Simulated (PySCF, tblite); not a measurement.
# C3H5NS: deprotonation, NMR shifts

Aim: compute the deprotonation, NMR shifts of C3H5NS (`CSCC#N`).

Computed with tblite 0.8.0 and PySCF 2.14.0 and routines of our own; the level stands in each step. Atoms count from 0.

### Step 1. The system as given

10 atoms, charge 0, multiplicity 1; geometry from: start built from the parent or by distance geometry.

### Step 2. Optimising the geometry with GFN2-xTB

The job: settings as JSON, then the geometry in Å.

```
{"job": {"kind": "relax", "xc": "GFN2-xTB", "basis": "xTB"}, "charge": 0, "multiplicity": 1}
C      1.522700     0.409000    -0.236600
S      0.621200    -0.514200     1.025300
C     -0.937300    -0.799200     0.190900
C     -1.689800     0.459000    -0.138400
N     -2.268200     1.412400    -0.371600
H      1.025000     1.387000    -0.398000
H      1.526300    -0.139000    -1.180900
H      2.548900     0.591000     0.097600
H     -0.752100    -1.365400    -0.729800
H     -1.578800    -1.431300     0.837300
```

Started as:

```
$ OMP_NUM_THREADS=1 python redox_run.py task.json out
```

This one command runs all jobs of the session in turn.

The log of the run:

```text
step      E/eV     max force
  0    -410.35440    2.151
  1    -410.39474    3.613
  2    -410.44819    0.798
  3    -410.46099    0.228
  4    -410.46436    0.241
  5    -410.47149    0.130
  6    -410.47250    0.096
  7    -410.47364    0.092
  8    -410.47423    0.087
  9    -410.47500    0.079
 10    -410.47566    0.079
 11    -410.47639    0.101
 12    -410.47694    0.090
 13    -410.47736    0.058
 14    -410.47774    0.059
 15    -410.47815    0.060
 16    -410.47852    0.060
 17    -410.47881    0.074
 18    -410.47906    0.065
 19    -410.47931    0.046
 20    -410.47951    0.038
 21    -410.47966    0.033
 22    -410.47979    0.047
 23    -410.47996    0.062
 24    -410.48025    0.073
 25    -410.48061    0.081
 26    -410.48090    0.056
 27    -410.48110    0.045
 28    -410.48126    0.046
 29    -410.48142    0.050
 30    -410.48158    0.047
 31    -410.48170    0.031
 32    -410.48180    0.034
 33    -410.48193    0.038
 34    -410.48208    0.047
 35    -410.48221    0.035
 36    -410.48229    0.025
 37    -410.48235    0.028
 38    -410.48242    0.038
 39    -410.48250    0.042
 40    -410.48257    0.025
 41    -410.48261    0.017
 42    -410.48266    0.028
 43    -410.48274    0.046
 44    -410.48283    0.051
 45    -410.48292    0.034
 46    -410.48298    0.020
 47    -410.48302    0.020
 48    -410.48307    0.036
 49    -410.48314    0.038
 50    -410.48318    0.020
 51    -410.48319    0.008
```

Step by step: (not every step is listed)

```
step  energy from step 0 (eV)  largest force (eV/Å)
   0                   0.0000                2.1510
   1                  -0.0403                3.6130
   2                  -0.0938                0.7979
   3                  -0.1066                0.2282
   4                  -0.1100                0.2409
   5                  -0.1171                0.1299
   6                  -0.1181                0.0961
   7                  -0.1192                0.0915
   8                  -0.1198                0.0865
  11                  -0.1220                0.1010
  14                  -0.1233                0.0590
  17                  -0.1244                0.0736
  20                  -0.1251                0.0380
  23                  -0.1256                0.0623
  26                  -0.1265                0.0565
  29                  -0.1270                0.0505
  32                  -0.1274                0.0337
  35                  -0.1278                0.0350
  38                  -0.1280                0.0385
  41                  -0.1282                0.0168
  44                  -0.1284                0.0511
  46                  -0.1286                0.0205
  47                  -0.1286                0.0199
  48                  -0.1287                0.0364
  49                  -0.1287                0.0377
  50                  -0.1288                0.0204
  51                  -0.1288                0.0082
```

Close pairs (by a distance rule), those that changed most:

```
 bond  before (Å)  after (Å)  change (Å)
C2–C3       1.503      1.433      -0.070
S1–C2       1.791      1.838      +0.048
C0–H5       1.109      1.086      -0.023
C2–H9       1.109      1.090      -0.018
C0–H7       1.094      1.085      -0.009
C0–S1       1.805      1.813      +0.009
C0–H6       1.092      1.087      -0.005
C2–H8       1.097      1.092      -0.004
```

The final coordinates are the input of the step that follows.

### Step 3. Vibrational analysis with GFN2-xTB

The job: settings as JSON, then the geometry in Å.

```
{"job": {"kind": "ir", "xc": "GFN2-xTB", "basis": "xTB"}, "charge": 0, "multiplicity": 1}
C      1.472260     0.432932    -0.257984
S      0.629025    -0.537491     1.020930
C     -0.973341    -0.824090     0.166722
C     -1.612943     0.427245    -0.113823
N     -2.069025     1.451291    -0.339012
H      0.912475     1.343676    -0.451660
H      1.572493    -0.159600    -1.163675
H      2.453058     0.674378     0.138212
H     -0.788073    -1.379843    -0.755271
H     -1.578163    -1.419190     0.851445
```

The log of the run:

```text
mode    cm-1     km/mol
  1      73.3     12.10
  2     136.4      5.11
  3     163.6      4.49
  4     250.5      0.86
  5     372.3      1.88
  6     494.7      1.48
  7     698.1      3.37
  8     735.4     13.90
  9     824.1      6.45
 10     951.8      0.57
 11     962.2     15.51
 12     993.6      8.76
 13    1082.9      5.82
 14    1177.8      4.02
 15    1321.4      1.05
 16    1379.4      8.73
 17    1445.7      6.50
 18    1447.9      8.41
 19    2402.4    178.07
 20    2951.7      3.37
 21    2994.3      0.43
 22    3020.7      8.04
 23    3032.1      3.77
 24    3064.9      2.44
ZPE 191.265  H(298)-E 210.660  G(298)-E 112.029 kJ/mol  S 330.81 J/(mol K)
```

The strongest bands and the atoms that carry them (share of the mass-weighted mode):

```
cm⁻¹  km/mol                               atoms
  73    12.1  C0 30 %, N4 22 %, C2 11 %, H6 10 %
 735    13.9                    C0 49 %, S1 32 %
 962    15.5  H7 38 %, C0 14 %, H6 14 %, H5 13 %
 994     8.8           C2 42 %, N4 22 %, H9 17 %
1379     8.7           H9 45 %, H8 45 %, C2 10 %
1448     8.4           H7 44 %, H5 39 %, H6 12 %
2402   178.1                    C3 60 %, N4 39 %
3021     8.0                             H6 90 %
```

### Step 4. Optimising the geometry at PBE0-D3(BJ)/ma-def2-SVP

The job, as its differences from that of step 3:

```diff
@@ -1,2 +1,2 @@
-{"job": {"kind": "ir", "xc": "GFN2-xTB", "basis": "xTB"}, "charge": 0, "multiplicity": 1}
+{"job": {"xc": "PBE0", "basis": "ma-def2-SVP", "d3": "d3bj", "grid": 1, "kind": "geom"}, "charge": 0, "multiplicity": 1}
 C      1.472260     0.432932    -0.257984
```

The log of the run:

```text
step   0  E = -569.66186161  max force = 0.032838
step   1  E = -569.66373548  max force = 0.003994
step   2  E = -569.66379868  max force = 0.001121
step   3  E = -569.66381139  max force = 0.000399
optimisation converged
```

Run time: 26 s. Hardware: 1 thread of Arm Neoverse V1, shared host; peak memory 0.46 GiB.

The steps of the relaxation:

```
step  energy from step 0 (eV)  largest force component (eV/Å)
   0                   0.0000                          1.6886
   1                  -0.0510                          0.2054
   2                  -0.0527                          0.0576
   3                  -0.0531                          0.0205
```

Close pairs (by a distance rule), those that changed most:

```
 bond  before (Å)  after (Å)  change (Å)
C2–C3       1.433      1.455      +0.022
S1–C2       1.838      1.818      -0.020
C3–N4       1.143      1.158      +0.014
C0–H7       1.085      1.099      +0.014
C0–H5       1.086      1.100      +0.013
C0–H6       1.087      1.100      +0.013
C2–H9       1.090      1.100      +0.010
C2–H8       1.092      1.102      +0.010
```

The next job starts from the end point, and lists it.

```
                         at the end point                value
  point group (found at 0.08 Å tolerance)                   C1
rotational constants (GHz, main isotopes)  7.741, 2.602, 2.154
                        dipole moment (D)                 3.20
```

### Step 5. Harmonic vibrations (C₃H₅NS): PBE0-D3(BJ)/ma-def2-SVP

The job: settings as JSON, then the geometry in Å.

```
{"job": {"xc": "PBE0", "basis": "ma-def2-SVP", "d3": "d3bj", "grid": 2, "kind": "hessian"}, "charge": 0, "multiplicity": 1}
C      1.499658     0.388720    -0.244290
S      0.622213    -0.566542     1.010106
C     -0.974831    -0.787540     0.170291
C     -1.645834     0.471593    -0.116900
N     -2.139555     1.489944    -0.360689
H      0.993733     1.345322    -0.440765
H      1.612975    -0.180492    -1.178602
H      2.496895     0.595768     0.167254
H     -0.849238    -1.356648    -0.765091
H     -1.597897    -1.391565     0.847003
```

The log of the run:

```text
coarse grid: 9048 points
cycle   1  E = -569.5621908791  dE =  4.156e-01  |g| = 4.035e-01  |ddm| = 3.743e+00
cycle   2  E = -569.4026447569  dE =  1.595e-01  |g| = 9.361e-01  |ddm| = 1.429e+00
cycle   3  E = -569.6049472283  dE = -2.023e-01  |g| = 5.666e-02  |ddm| = 8.457e-01
cycle   4  E = -569.6056479994  dE = -7.008e-04  |g| = 2.837e-02  |ddm| = 1.200e-01
cycle   5  E = -569.6058374610  dE = -1.895e-04  |g| = 7.511e-03  |ddm| = 5.051e-02
cycle   6  E = -569.6058533489  dE = -1.589e-05  |g| = 1.369e-03  |ddm| = 1.603e-02
cycle   7  E = -569.6058538280  dE = -4.791e-07  |g| = 3.326e-04  |ddm| = 3.069e-03
final grid: 83224 points
cycle   8  E = -569.6638181589  dE = -1.157e-05  |g| = 7.128e-03  |ddm| = 3.891e-02
cycle   9  E = -569.6638115626  dE =  6.596e-06  |g| = 8.663e-03  |ddm| = 2.160e-02
cycle  10  E = -569.6638314729  dE = -1.991e-05  |g| = 3.675e-04  |ddm| = 1.374e-02
cycle  11  E = -569.6638315082  dE = -3.531e-08  |g| = 1.607e-04  |ddm| = 9.498e-04
cycle  12  E = -569.6638315127  dE = -4.440e-09  |g| = 8.646e-05  |ddm| = 2.280e-04
cycle  13  E = -569.6638315143  dE = -1.581e-09  |g| = 1.725e-05  |ddm| = 8.671e-05
cycle  14  E = -569.6638315143  dE = -7.481e-11  |g| = 4.320e-06  |ddm| = 3.367e-05
converged SCF energy = -569.6638315143

mode    cm-1
  1      86.0
  2     160.6
  3     192.5
  4     275.5
  5     376.6
  6     512.7
  7     718.3
  8     763.5
  9     847.0
 10     967.9
 11     970.5
 12    1001.5
 13    1189.3
 14    1248.3
 15    1340.5
 16    1411.9
 17    1438.7
 18    1455.8
 19    2399.0
 20    3060.5
 21    3082.8
 22    3154.9
 23    3172.9
 24    3189.6
ZPE 197.483  H(298)-E 216.325  G(298)-E 118.863 kJ/mol  S 326.89 J/(mol K)
```

Run time: 5.6 min. Hardware: 1 thread of Arm Neoverse V1, shared host; peak memory 1.6 GiB.

Zero-point energy 197.48 kJ/mol (xTB gave 191.26).

### Step 6. Single point (C3H5NS): wB97X-D3(BJ)/ma-def2-TZVP

Geometry: PBE0-D3(BJ)/ma-def2-SVP.

The job, as its differences from that of step 5:

```diff
@@ -1,2 +1,2 @@
-{"job": {"xc": "PBE0", "basis": "ma-def2-SVP", "d3": "d3bj", "grid": 2, "kind": "hessian"}, "charge": 0, "multiplicity": 1}
+{"job": {"kind": "sp", "xc": "wB97X", "basis": "ma-def2-TZVP", "d3": "d3bj", "grid": 2}, "charge": 0, "multiplicity": 1}
 C      1.499658     0.388720    -0.244290
```

The log of the run:

```text
coarse grid: 9048 points
cycle   1  E = -570.3397722596  dE =  5.576e-01  |g| = 5.576e-01  |ddm| = 2.357e+00
cycle   2  E = -570.2751626516  dE =  6.461e-02  |g| = 8.523e-01  |ddm| = 9.881e-01
cycle   3  E = -570.4243762689  dE = -1.492e-01  |g| = 5.171e-02  |ddm| = 4.808e-01
cycle   4  E = -570.4250566484  dE = -6.804e-04  |g| = 3.191e-02  |ddm| = 1.345e-01
cycle   5  E = -570.4253047925  dE = -2.481e-04  |g| = 5.592e-03  |ddm| = 3.629e-02
cycle   6  E = -570.4253183331  dE = -1.354e-05  |g| = 1.118e-03  |ddm| = 2.181e-02
cycle   7  E = -570.4253192370  dE = -9.039e-07  |g| = 3.601e-04  |ddm| = 8.077e-03
final grid: 83224 points
cycle   8  E = -570.4167305103  dE = -2.972e-05  |g| = 2.724e-03  |ddm| = 6.312e-02
cycle   9  E = -570.4167313285  dE = -8.181e-07  |g| = 2.152e-03  |ddm| = 5.255e-03
cycle  10  E = -570.4167322687  dE = -9.403e-07  |g| = 4.443e-04  |ddm| = 1.734e-03
cycle  11  E = -570.4167322961  dE = -2.736e-08  |g| = 3.261e-04  |ddm| = 4.734e-04
cycle  12  E = -570.4167323188  dE = -2.268e-08  |g| = 3.023e-05  |ddm| = 2.608e-04
cycle  13  E = -570.4167323193  dE = -5.639e-10  |g| = 1.197e-05  |ddm| = 7.528e-05
converged SCF energy = -570.4167323193
```

It took 11 s on 1 thread of Arm Neoverse V1, shared host; peak memory 0.69 GiB.

### Step 7. Geometry optimisation with GFN2-xTB

This step treats C₃H₄NS−, `CSC=C=[N-]`.

The job: settings as JSON, then the geometry in Å.

```
{"job": {"kind": "relax", "xc": "GFN2-xTB", "basis": "xTB"}, "charge": -1, "multiplicity": 1}
C      1.515900     0.382600    -0.249600
S      0.611500    -0.557900     0.987100
C     -0.957400    -0.795200     0.173500
C     -1.648300     0.486200    -0.137500
N     -2.142800     1.486100    -0.349400
H      0.982700     1.343600    -0.449500
H      1.613400    -0.174700    -1.189600
H      2.508300     0.604800     0.172300
H     -1.588900    -1.398400     0.845800
```

The log of the run:

```text
step      E/eV     max force
  0    -401.17538    6.642
  1    -400.92359    9.185
  2    -401.45317    1.998
  3    -401.49214    1.332
  4    -401.51096    0.634
  5    -401.53973    1.018
  6    -401.55207    0.999
  7    -401.56944    0.478
  8    -401.57737    0.346
  9    -401.58620    0.519
 10    -401.59336    0.561
 11    -401.60006    0.341
 12    -401.60421    0.207
 13    -401.60656    0.158
 14    -401.60875    0.176
 15    -401.61185    0.244
 16    -401.61687    0.311
 17    -401.62305    0.259
 18    -401.62697    0.326
 19    -401.62866    0.225
 20    -401.63377    0.177
 21    -401.63923    0.212
 22    -401.64450    0.224
 23    -401.64793    0.175
 24    -401.65192    0.129
 25    -401.65352    0.197
 26    -401.65537    0.234
 27    -401.65902    0.207
 28    -401.66260    0.221
 29    -401.66700    0.239
 30    -401.67451    0.248
 31    -401.68654    0.437
 32    -401.68907    0.710
 33    -401.69503    0.476
 34    -401.70329    0.185
 35    -401.70685    0.177
 36    -401.71118    0.192
 37    -401.71431    0.198
 38    -401.71869    0.220
 39    -401.72177    0.158
 40    -401.72534    0.136
 41    -401.72720    0.115
 42    -401.72834    0.115
 43    -401.72952    0.131
 44    -401.73082    0.103
 45    -401.73193    0.095
 46    -401.73266    0.104
 47    -401.73333    0.095
 48    -401.73418    0.099
 49    -401.73497    0.077
 50    -401.73546    0.083
 51    -401.73573    0.078
 52    -401.73601    0.070
 53    -401.73653    0.077
 54    -401.73737    0.116
 55    -401.73808    0.121
 56    -401.73870    0.111
 57    -401.73932    0.071
 58    -401.73966    0.076
 59    -401.74004    0.073
 60    -401.74034    0.051
 61    -401.74051    0.033
 62    -401.74063    0.033
 63    -401.74069    0.036
 64    -401.74072    0.023
 65    -401.74074    0.026
 66    -401.74076    0.014
 67    -401.74078    0.014
 68    -401.74079    0.007
```

Step by step: (not every step is listed) (the energy doesn't fall at every step)

```
step  energy from step 0 (eV)  largest force (eV/Å)
   0                   0.0000                6.6418
   1                   0.2518                9.1846
   2                  -0.2778                1.9982
   3                  -0.3168                1.3317
   4                  -0.3356                0.6341
   5                  -0.3644                1.0179
   6                  -0.3767                0.9993
   7                  -0.3941                0.4779
   8                  -0.4020                0.3459
  13                  -0.4312                0.1578
  18                  -0.4516                0.3260
  23                  -0.4725                0.1749
  28                  -0.4872                0.2211
  33                  -0.5196                0.4757
  38                  -0.5433                0.2203
  43                  -0.5541                0.1308
  48                  -0.5588                0.0992
  53                  -0.5611                0.0771
  58                  -0.5643                0.0763
  63                  -0.5653                0.0360
  64                  -0.5653                0.0233
  65                  -0.5654                0.0260
  66                  -0.5654                0.0142
  67                  -0.5654                0.0140
  68                  -0.5654                0.0073
```

Distances of close pairs at the start and the end, largest changes first:

```
 bond  before (Å)  after (Å)  change (Å)
C2–C3       1.489      1.358      -0.131
C0–S1       1.798      1.875      +0.077
S1–C2       1.783      1.730      -0.053
C3–N4       1.135      1.169      +0.034
C0–H5       1.117      1.087      -0.030
C2–H8       1.102      1.084      -0.018
C0–H7       1.101      1.087      -0.014
C0–H6       1.097      1.087      -0.010
```

The next job starts from the end point, and lists it.

### Step 8. Vibrational analysis with GFN2-xTB

The job: settings as JSON, then the geometry in Å.

```
{"job": {"kind": "ir", "xc": "GFN2-xTB", "basis": "xTB"}, "charge": -1, "multiplicity": 1}
C      1.687411     0.303567    -0.264659
S      0.476544    -0.100814     1.108757
C     -0.999815    -0.407123     0.260520
C     -1.965211     0.541165     0.150933
N     -2.781718     1.354883    -0.043578
H      1.346101     1.198491    -0.777908
H      1.731138    -0.532387    -0.958850
H      2.660306     0.471997     0.190023
H     -1.260276    -1.452583     0.137810
```

The log of the run:

```text
mode    cm-1     km/mol
  1      81.7      3.47
  2      92.4      0.05
  3     168.5      4.47
  4     223.7      9.65
  5     309.8     21.74
  6     475.1      9.02
  7     511.8      7.08
  8     587.4    115.11
  9     801.9     38.23
 10     870.0      2.29
 11     879.7     24.25
 12    1138.3     36.95
 13    1260.5     24.67
 14    1269.2     10.29
 15    1468.0      0.01
 16    1477.2      0.57
 17    2280.0    766.78
 18    2964.3    127.30
 19    2996.9     44.14
 20    3008.2     38.32
 21    3017.4     55.11
ZPE 154.810  H(298)-E 175.083  G(298)-E 74.791 kJ/mol  S 336.38 J/(mol K)
```

The strongest bands and the atoms that carry them (share of the mass-weighted mode):

```
cm⁻¹  km/mol                      atoms
 587   115.1           C0 54 %, S1 31 %
 802    38.2           C2 57 %, S1 16 %
1138    37.0  H8 68 %, C2 13 %, N4 12 %
2280   766.8           C3 64 %, N4 34 %
2964   127.3                    H8 93 %
2997    44.1                    H6 85 %
3008    38.3           H5 58 %, H7 32 %
3017    55.1           H7 53 %, H5 35 %
```

### Step 9. Optimising the geometry at PBE0-D3(BJ)/ma-def2-SVP

This step treats C3H4NS−, `CSC=C=[N-]`.

The job, as its differences from that of step 8:

```diff
@@ -1,2 +1,2 @@
-{"job": {"kind": "ir", "xc": "GFN2-xTB", "basis": "xTB"}, "charge": -1, "multiplicity": 1}
+{"job": {"xc": "PBE0", "basis": "ma-def2-SVP", "d3": "d3bj", "grid": 1, "kind": "geom"}, "charge": -1, "multiplicity": 1}
 C      1.687411     0.303567    -0.264659
```

The log of the run:

```text
step   0  E = -569.08438237  max force = 0.020993
step   1  E = -569.08742412  max force = 0.007610
step   2  E = -569.08759376  max force = 0.003635
step   3  E = -569.08779329  max force = 0.001142
step   4  E = -569.08782383  max force = 0.001335
step   5  E = -569.08784679  max force = 0.001047
step   6  E = -569.08785320  max force = 0.000371
optimisation converged
```

Run time: 26 s. Hardware: 1 thread of Arm Neoverse V1, shared host; peak memory 0.43 GiB.

Step by step:

```
step  energy from step 0 (eV)  largest force component (eV/Å)
   0                   0.0000                          1.0795
   1                  -0.0828                          0.3913
   2                  -0.0874                          0.1869
   3                  -0.0928                          0.0587
   4                  -0.0936                          0.0686
   5                  -0.0943                          0.0538
   6                  -0.0944                          0.0191
```

Close pairs (by a distance rule), those that changed most:

```
 bond  before (Å)  after (Å)  change (Å)
C0–S1       1.875      1.841      -0.034
C2–C3       1.358      1.390      +0.032
C0–H7       1.087      1.104      +0.017
C0–H6       1.087      1.102      +0.015
C0–H5       1.087      1.101      +0.014
C3–N4       1.169      1.180      +0.011
C2–H8       1.084      1.094      +0.010
S1–C2       1.730      1.731      +0.001
```

The final coordinates are the input of the step that follows.

```
                         at the end point                value
  point group (found at 0.08 Å tolerance)                   C1
rotational constants (GHz, main isotopes)  9.943, 2.210, 1.989
```

(Part 1 of 2 ends here.)
